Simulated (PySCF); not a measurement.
A series of substituents X on one scaffold: allyl-X. Gas-phase values, no solvent. One relaxed conformer stands for each flexible species; it need not be the lowest. Strings in code marks are SMILES.

Computed with B3LYP-D3(BJ)/def2-TZVP (PySCF 2.14.0). All candidates: neutral, multiplicity 1. B3LYP has the VWN-RPA correlation part, as in Gaussian. Excitations are Tamm–Dancoff values on a coarser integration grid. The basis has no diffuse functions, so Rydberg states are missing or too high.

S1 excitation (TDA): 6.46 eV
brightest of the four lowest singlets (TDA): 7.25 eV
HOMO: -7.24 eV

Question: Name which member has these values.
A. `C=CCO[SiH3]` (C–C–C–O torsion 0°, C–C–O–Si torsion -180°)
B. `C=CCCO`
C. `C=CCC` (C–C–C–C torsion 120°)
D. `[C-]#[N+]CC=C`

Answer: A, `C=CCO[SiH3]` (C–C–C–O torsion 0°, C–C–O–Si torsion -180°). The others give `C=CCCO`: 6.37 eV, 7.62 eV, -7.35 eV; `C=CCC` (C–C–C–C torsion 120°): 7.36 eV, 7.79 eV, -7.15 eV; `[C-]#[N+]CC=C`: 7.04 eV, 7.45 eV, -8.04 eV
